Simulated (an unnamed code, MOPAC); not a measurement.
Gas-phase reaction in SMILES: C1CO1 + H+ -> C1C[OH+]1 (at O, the best of the heteroatom sites tried; carbon was not tried)

Wanted: proton affinity (enthalpy at 298 K), in kcal/mol. Positive where the reaction releases energy. Conventions: non-relativistic; frozen cores in correlated levels; 6-31G* and kin with 6d, 5d where marked; no dispersion term unless named; no spin-orbit coupling. CBS marks a two-point X^-3 extrapolation of the correlation energy; Hartree-Fock from the larger set. [CCSD(T)-MP2]/basis is that difference in the basis named. Ab initio and DFT rows: single points at B3LYP-D3(BJ) geometries (unnamed code), with unscaled harmonic terms from B3LYP/6-31G* at its own minima. Semi-empirical rows: MOPAC heats of formation at their own minima for 298 K, the proton's as measured.

| species | coefficient | E at B3LYP/6-31G* (unnamed code), Eh | E at wB97M-V/def2-TZVPD (unnamed code), Eh | H(298 K) - E, kcal/mol | heat of formation at PM3 (MOPAC), kcal/mol |
|---|---|---|---|---|---|
| C1CO1 | +1 | -153.78616 | -153.78630 | 38.73 | -8.17 |
| H+ | +1 | 0.00000 | 0.00000 | 1.48 | 365.69 |
| C1C[OH+]1 | -1 | -154.09083 | -154.08577 | 46.96 | 193.51 |

Coupled cluster (unnamed code) is a level with limits of its own, used here on species with T1 under 0.025 (0.045 for open shells) and stable references: RI-MP2/CBS(cc-pVTZ,cc-pVQZ)+[CCSD(T)-MP2]/cc-pVTZ. Value to compare with, RI-MP2/CBS(cc-pVTZ,cc-pVQZ)+[CCSD(T)-MP2]/cc-pVTZ (unnamed code): 184.3 kcal/mol. 1 Eh = 627.5095 kcal/mol.

Task: Work the quantity out at each level, and compare with RI-MP2/CBS(cc-pVTZ,cc-pVQZ)+[CCSD(T)-MP2]/cc-pVTZ (unnamed code).

Result: 
- B3LYP/6-31G*: the sum of coefficient times E is 0.30467 Eh, or 191.18 kcal/mol; the thermal terms add -6.75. Result: 184.4 kcal/mol. Its difference against RI-MP2/CBS(cc-pVTZ,cc-pVQZ)+[CCSD(T)-MP2]/cc-pVTZ (unnamed code) is 0.1 kcal/mol.
- wB97M-V/def2-TZVPD: the sum of coefficient times E is 0.29947 Eh, or 187.92 kcal/mol; the thermal terms add -6.75. Result: 181.2 kcal/mol. Its difference against RI-MP2/CBS(cc-pVTZ,cc-pVQZ)+[CCSD(T)-MP2]/cc-pVTZ (unnamed code) is -3.1 kcal/mol.
- PM3: the sum of coefficient times heat of formation is 164.01 kcal/mol; it needs no thermal term. Its difference against RI-MP2/CBS(cc-pVTZ,cc-pVQZ)+[CCSD(T)-MP2]/cc-pVTZ (unnamed code) is -20.3 kcal/mol.
